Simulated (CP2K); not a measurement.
# C2F3O (SMILES O=[C]C(F)(F)F) at PM3, part 2 of 2

CP2K 2026.2. The steps go on from the part before.

## 3. The distorted shape at the same level

molecule.xyz reads:

```xyz
6

O      0.480990    -1.641664     1.201932
C     -0.145945    -1.044304     0.424908
C     -0.172039     0.369576    -0.333705
F     -0.937801     0.613543    -1.225876
F      1.224037     0.463757    -0.733495
F     -0.172033     1.221231     0.639399
```

run.inp reads:

```
&GLOBAL
 PROJECT_NAME run
 RUN_TYPE ENERGY_FORCE
 PRINT_LEVEL MEDIUM
&END GLOBAL

&FORCE_EVAL
 METHOD QUICKSTEP
 &DFT
  MULTIPLICITY 2
  SPIN_POLARIZED T
  &QS
   METHOD PM3
   EPS_DEFAULT 1.0E-10
   &SE
    &COULOMB
     CUTOFF [angstrom] 50
     RC_RANGE [angstrom] 0
    &END COULOMB
    &EXCHANGE
     CUTOFF [angstrom] 50
     RC_RANGE [angstrom] 0
    &END EXCHANGE
   &END SE
  &END QS
  # cluster boundary conditions
  &POISSON
   PERIODIC NONE
   POISSON_SOLVER ANALYTIC
  &END POISSON
  &SCF
   SCF_GUESS ATOMIC
   EPS_SCF 1.0E-06
   MAX_SCF 30
   &OT
    MINIMIZER DIIS
    PRECONDITIONER FULL_ALL
   &END OT
   &OUTER_SCF
    EPS_SCF 1.0E-06
    MAX_SCF 10
   &END OUTER_SCF
  &END SCF
  # extra output
  &PRINT
   &MOMENTS
    PERIODIC F
    REFERENCE COM
    MAX_MOMENT 1
   &END MOMENTS
   &MO_CUBES
    NLUMO 1
    NHOMO -1
    WRITE_CUBE F
   &END MO_CUBES
   &HIRSHFELD OFF
   &END HIRSHFELD
  &END PRINT
 &END DFT
 &SUBSYS
  # box in angstrom
  &CELL
   ABC 14.2 14.9 14.4
   PERIODIC NONE
  &END CELL
  &TOPOLOGY
   COORD_FILE_NAME molecule.xyz
   COORD_FILE_FORMAT XYZ
   &CENTER_COORDINATES
   &END CENTER_COORDINATES
  &END TOPOLOGY
 &END SUBSYS
 &PRINT
  &FORCES ON
  &END FORCES
 &END PRINT
&END FORCE_EVAL
```

The run is started by

```
$ OMP_NUM_THREADS=1 cp2k.psmp -i run.inp -o run.out
```

The log of the run:

```text
CP2K| version string:                                       CP2K version 2026.2
 CP2K| Input file name                                                   run.inp

 GLOBAL| Basis set file name                                           BASIS_SET
 GLOBAL| Potential file name                                           POTENTIAL
 GLOBAL| Coordinate file name                                       molecule.xyz
 GLOBAL| Method name                                                        CP2K
 GLOBAL| Project name                                                        run
 GLOBAL| Run type                                                   ENERGY_FORCE
 GLOBAL| FFT library                                                       FFTW3
 GLOBAL| Diagonalization library                                       ScaLAPACK
 GLOBAL| Global print level                                               MEDIUM
 GLOBAL| Total number of message passing processes                             1
 GLOBAL| Number of threads for this process                                    1
 GLOBAL| CPU model name           Intel(R) Xeon(R) Platinum 8259CL CPU @ 2.50GHz

 CELL| Volume [angstrom^3]:                                          3046.752000
 CELL| Vector a [angstrom]:      14.200     0.000     0.000   |a| =    14.200000
 CELL| Vector b [angstrom]:       0.000    14.900     0.000   |b| =    14.900000
 CELL| Vector c [angstrom]:       0.000     0.000    14.400   |c| =    14.400000
 CELL| Angle (b,c), alpha [degree]:                                    90.000000
 CELL| Angle (a,c), beta  [degree]:                                    90.000000
 CELL| Angle (a,b), gamma [degree]:                                    90.000000
 CELL| Numerically orthorhombic:                                             YES
 CELL| Periodicity                                                          NONE

 GENERATE|  Preliminary Number of Bonds generated:                             0
 GENERATE|  Achieved consistency in connectivity generation.

                                   2008 - 2015

 SEMIEMPIRICAL|                             Coulomb Integral cutoff/taper values
 SEMIEMPIRICAL| Cutoff [a.u.]                                             94.486
 SEMIEMPIRICAL| Taper  [a.u.]                                             94.486
 SEMIEMPIRICAL| Range  [a.u.]                                              0.000

 SEMIEMPIRICAL|                            Exchange Integral cutoff/taper values
 SEMIEMPIRICAL| Cutoff [a.u.]                                             94.486
 SEMIEMPIRICAL| Taper  [a.u.]                                             94.486
 SEMIEMPIRICAL| Range  [a.u.]                                              0.000

 ATOMIC KIND INFORMATION

  1. Atomic kind: O                                     Number of atoms:       1

     Orbital Basis Set                                             Oxygen_STO-6G

       Number of orbital shell sets:                                           2
       Number of orbital shells:                                               2
       Number of primitive Cartesian functions:                               12
       Number of Cartesian basis functions:                                    4
       Number of spherical basis functions:                                    4
       Norm type:                                                              2

     AE Potential information for                                         Oxygen
       Gaussian exponent of the core charge distribution:               3.753049
       Electronic configuration (s p d ...):                       2   4   0   0

  2. Atomic kind: C                                     Number of atoms:       2

     Orbital Basis Set                                             Carbon_STO-6G

       Number of orbital shell sets:                                           2
       Number of orbital shells:                                               2
       Number of primitive Cartesian functions:                               12
       Number of Cartesian basis functions:                                    4
       Number of spherical basis functions:                                    4
       Norm type:                                                              2

     AE Potential information for                                         Carbon
       Gaussian exponent of the core charge distribution:               3.373250
       Electronic configuration (s p d ...):                       2   2   0   0

  3. Atomic kind: F                                     Number of atoms:       3

     Orbital Basis Set                                           Fluorine_STO-6G

       Number of orbital shell sets:                                           2
       Number of orbital shells:                                               2
       Number of primitive Cartesian functions:                               12
       Number of Cartesian basis functions:                                    4
       Number of spherical basis functions:                                    4
       Norm type:                                                              2

     AE Potential information for                                       Fluorine
       Gaussian exponent of the core charge distribution:               3.858025
       Electronic configuration (s p d ...):                       2   5   0   0

 MOLECULE KIND INFORMATION

 All atoms are their own molecule, skipping detailed information

 TOTAL NUMBERS AND MAXIMUM NUMBERS

  Total number of            - Atomic kinds:                                   3
                             - Atoms:                                          6
                             - Shell sets:                                    12
                             - Shells:                                        12
                             - Primitive Cartesian functions:                 72
                             - Cartesian basis functions:                     24
                             - Spherical basis functions:                     24

  Maximum angular momentum of the orbital basis functions:                     1

 MODULE QUICKSTEP: ATOMIC COORDINATES IN ANGSTROM

   Atom Kind Element         X             Y             Z       Z(eff)     Mass
      1    1 O     8      7.437872      6.018552      8.413904   6.0000  15.9994
      2    2 C     6      6.810937      6.615913      7.636880   4.0000  12.0107
      3    2 C     6      6.784843      8.029793      6.878267   4.0000  12.0107
      4    3 F     9      6.019081      8.273760      5.986096   7.0000  18.9984
      5    3 F     9      8.180919      8.123973      6.478477   7.0000  18.9984
      6    3 F     9      6.784849      8.881448      7.851371   7.0000  18.9984

 SCF PARAMETERS         Density guess:                                    ATOMIC
                        --------------------------------------------------------
                        max_scf:                                              30
                        max_scf_history:                                       0
                        max_diis:                                              4
                        --------------------------------------------------------
                        eps_scf:                                        1.00E-06
                        eps_scf_history:                                0.00E+00
                        eps_diis:                                       0.00E+00
                        eps_eigval:                                     1.00E-05
                        --------------------------------------------------------
                        level_shift [a.u.]:                             0.000000
                        --------------------------------------------------------
                        Outer loop SCF in use
                        No variables optimised in outer loop
                        eps_scf                                         1.00E-06
                        max_scf                                               10
                        No outer loop optimization
                        step_size                                       5.00E-01

 PW_GRID| Information for grid number                                          1
 PW_GRID| Cutoff [a.u.]                                                      1.0
 PW_GRID| spherical cutoff:                                                   NO
 PW_GRID|   Bounds   1             -7       7                Points:          15
 PW_GRID|   Bounds   2             -7       7                Points:          15
 PW_GRID|   Bounds   3             -7       7                Points:          15
 PW_GRID| Volume element (a.u.^3)   6.092         Volume (a.u.^3)     20560.5019
 PW_GRID| Grid span                                                    FULLSPACE

 POISSON| Solver                                                        ANALYTIC
 POISSON| Periodicity                                                       NONE

 Extrapolation method: initial_guess

 Spin 1

 Number of electrons:                                                         18
 Number of occupied orbitals:                                                 18
 Number of molecular orbitals:                                                18

 Spin 2

 Number of electrons:                                                         17
 Number of occupied orbitals:                                                 17
 Number of molecular orbitals:                                                17

 Number of orbital functions:                                                 24
 Number of independent orbital functions:                                     24

 SCF WAVEFUNCTION OPTIMIZATION

  ----------------------------------- OT ---------------------------------------
  Minimizer      : DIIS                : direct inversion
                                         in the iterative subspace
                                         using   7 DIIS vectors
                                         safer DIIS on
  Preconditioner : FULL_ALL            : diagonalization, state selective
  Precond_solver : DEFAULT
  stepsize       :    0.15000000                  energy_gap     :    0.08000000
  eps_taylor     :   0.10000E-15                  max_taylor     :             4
  ----------------------------------- OT ---------------------------------------

  Step     Update method      Time    Convergence         Total energy    Change
  ------------------------------------------------------------------------------
     1 OT DIIS     0.15E+00    0.1     0.20532143       -62.5212930589 -6.25E+01
     2 OT DIIS     0.15E+00    0.0     0.14258772       -66.1154946897 -3.59E+00
     3 OT DIIS     0.15E+00    0.0     0.08567918       -66.9832902325 -8.68E-01
     4 OT DIIS     0.15E+00    0.0     0.06491462       -67.3515350498 -3.68E-01
     5 OT DIIS     0.15E+00    0.0     0.05122333       -67.5553884380 -2.04E-01
     6 OT DIIS     0.15E+00    0.0     0.03501099       -67.7029204295 -1.48E-01
[... 22 lines of this table left out ...]
    29 OT DIIS     0.15E+00    0.0     0.00341745       -67.9566192289 -2.68E-03
    30 OT DIIS     0.15E+00    0.0     0.00331550       -67.9568351949 -2.16E-04

  Leaving inner SCF loop after reaching    30 steps.

  Core-core repulsion energy [eV]:                           2966.63576479983021
  Core Hamiltonian energy [eV]:                             -3146.08959789356322
  Two-electron integral energy [eV]:                        -3339.49139014509501
  Electronic energy [eV]:                                   -4815.83529296611050

  Total energy [eV]:                                        -1849.19952816628052

  Atomic reference energy [eV]:                              1844.21469594498490
  Heat of formation [kcal/mol]:                              -114.95297098088584

  outer SCF iter =    1 RMS gradient =   0.33E-02 energy =        -67.9568351949

  ----------------------------------- OT ---------------------------------------
  Minimizer      : DIIS                : direct inversion
                                         in the iterative subspace
                                         using   7 DIIS vectors
                                         safer DIIS on
  Preconditioner : FULL_ALL            : diagonalization, state selective
  Precond_solver : DEFAULT
  stepsize       :    0.15000000                  energy_gap     :    0.08000000
  eps_taylor     :   0.10000E-15                  max_taylor     :             4
  ----------------------------------- OT ---------------------------------------

  Step     Update method      Time    Convergence         Total energy    Change
  ------------------------------------------------------------------------------
     1 OT DIIS     0.15E+00    0.1     0.00415492       -67.9582178596 -1.38E-03
     2 OT DIIS     0.15E+00    0.0     0.00370918       -67.9602714640 -2.05E-03
     3 OT DIIS     0.15E+00    0.0     0.00247501       -67.9670745605 -6.80E-03
     4 OT DIIS     0.15E+00    0.0     0.00182941       -67.9729793013 -5.90E-03
     5 OT DIIS     0.15E+00    0.0     0.00170360       -67.9738880941 -9.09E-04
     6 OT DIIS     0.15E+00    0.0     0.00087416       -67.9771595106 -3.27E-03
[... 11 lines of this table left out ...]
    18 OT DIIS     0.15E+00    0.0     0.00000148       -67.9782096441 -1.52E-09
    19 OT DIIS     0.15E+00    0.0     0.00000078       -67.9782096448 -7.40E-10

  *** SCF run converged in    19 steps ***

  Core-core repulsion energy [eV]:                           2966.63576479983021
  Core Hamiltonian energy [eV]:                             -3149.31737150614254
  Two-electron integral energy [eV]:                        -3334.19909964064982
  Electronic energy [eV]:                                   -4816.41692132646767

  Total energy [eV]:                                        -1849.78115652663746

  Atomic reference energy [eV]:                              1844.21469594498490
  Heat of formation [kcal/mol]:                              -128.36564066796470

  outer SCF iter =    2 RMS gradient =   0.78E-06 energy =        -67.9782096448
  outer SCF loop converged in   2 iterations or   49 steps

 POPULATION ANALYSIS

 # Atom  Element  Kind  Atomic population (alpha,beta)   Net charge  Spin moment
      1     O        1           3.125363     2.966635    -0.091998     0.158728
      2     C        2           2.198143     1.677054     0.124802     0.521089
      3     C        2           1.978595     1.700119     0.321286     0.278476
      4     F        3           3.512171     3.508313    -0.020484     0.003858
      5     F        3           3.617839     3.594293    -0.212132     0.023546
      6     F        3           3.567888     3.553585    -0.121473     0.014303
 # Total charge and spin        18.000000    17.000000     0.000000

 SE_DIPOLE| Dipole type                                             non-periodic
 SE_DIPOLE| Moment [a.u.]           0.45511318       0.12518111       0.06172262
 SE_DIPOLE| Moment [Debye]          1.15678221       0.31817862       0.15688324
 SE_DIPOLE| Derivative [a.u.]       0.00000000       0.00000000       0.00000000

 *** WARNING in qs_scf_post_se.F:140 :: Printing of MO cube files not ***
 *** implemented for Semi-Empirical method.                           ***

 ENERGY| Total FORCE_EVAL ( QS ) energy [hartree]            -67.978209644925812

 FORCES| Atomic forces [hartree/bohr]
 FORCES|   Atom     x               y               z               |f|
 FORCES|      1 -7.99190727E-03  1.75541714E-02 -1.58644235E-02   2.49739754E-02
 FORCES|      2 -1.32693740E-02 -3.02424023E-02  9.35776238E-04   3.30386873E-02
 FORCES|      3  2.37420690E-01 -1.12204766E-01  1.25682820E-01   2.91126544E-01
 FORCES|      4 -1.32522701E-01  4.42232165E-02 -1.61319777E-01   2.13405786E-01
 FORCES|      5 -6.71704826E-02  3.82803157E-03 -4.63808300E-03   6.74391531E-02
 FORCES|      6 -1.64662254E-02  7.68417489E-02  5.52036876E-02   9.60376909E-02
 FORCES| Sum     1.11022302E-15 -2.91433544E-16 -1.41553436E-15
 FORCES| Total atomic force                                       1.82243414E-15

 MEMORY| Estimated peak process memory [MiB]                                 188

 -------------------------------------------------------------------------------
 ----                             MULTIGRID INFO                            ----
 -------------------------------------------------------------------------------
 total grid count     :          1332              cutoff [a.u.]            1.00

 -------------------------------------------------------------------------------
 -                                                                             -
 -                                T I M I N G                                  -
 -                                                                             -
 -------------------------------------------------------------------------------
 SUBROUTINE                       CALLS  ASD         SELF TIME        TOTAL TIME
                                MAXIMUM       AVERAGE  MAXIMUM  AVERAGE  MAXIMUM
 CP2K                                 1  1.0    0.007    0.007    1.574    1.574
 qs_forces                            1  2.0    0.000    0.000    1.554    1.554
 qs_energies                          1  3.0    0.000    0.000    1.550    1.550
 scf_env_do_scf                       1  4.0    0.000    0.000    1.541    1.541
 scf_env_do_scf_inner_loop           49  5.0    0.004    0.004    1.498    1.498
 qs_scf_new_mos                      49  6.0    0.000    0.000    1.400    1.400
 qs_scf_loop_do_ot                   49  7.0    0.001    0.001    1.399    1.399
 ot_scf_mini                         49  8.0    0.001    0.001    1.342    1.342
 dbcsr_multiply_generic            2265 11.3    0.074    0.074    1.239    1.239
 ot_mini                             49  9.0    0.001    0.001    0.921    0.921
 qs_ot_get_derivative                98 10.0    0.001    0.001    0.751    0.751
 make_m2s                          4530 12.3    0.040    0.040    0.601    0.601
 qs_ot_get_derivative_diag           75 11.0    0.002    0.002    0.409    0.409
 make_images                       4530 13.3    0.079    0.079    0.373    0.373
 qs_ot_get_p                        102  8.9    0.001    0.001    0.312    0.312
 -------------------------------------------------------------------------------

 -------------------------------------------------------------------------------
```

Wall time 2.7 s (1 thread of Intel Xeon Platinum 8259CL at 2.50GHz (Skylake/Cascade Lake), shared host); peak memory 0.19 GiB.

## 4. Results

What follows sums up all 2 parts.

At PM3:

```
                                                  quantity            value
                                 first shape: total energy     -68.02735 Eh
                                first shape: dipole moment           0.55 D
    first shape: heat of formation at this unrelaxed shape  -159.2 kcal/mol
                     first shape: largest force on an atom       2.321 eV/Å
                             distorted shape: total energy     -67.97821 Eh
                            distorted shape: dipole moment           1.21 D
distorted shape: heat of formation at this unrelaxed shape  -128.4 kcal/mol
                 distorted shape: largest force on an atom      14.970 eV/Å
                    energy change with the atoms displaced         1.337 eV
```

What this shows: With the atoms displaced the energy rises by 1.34 eV (31 kcal/mol). The first shape isn't relaxed at this level, so the change isn't measured from a minimum. The largest force (first shape) is 2.32 eV/Å: the shape isn't a stationary point for this species at this level.
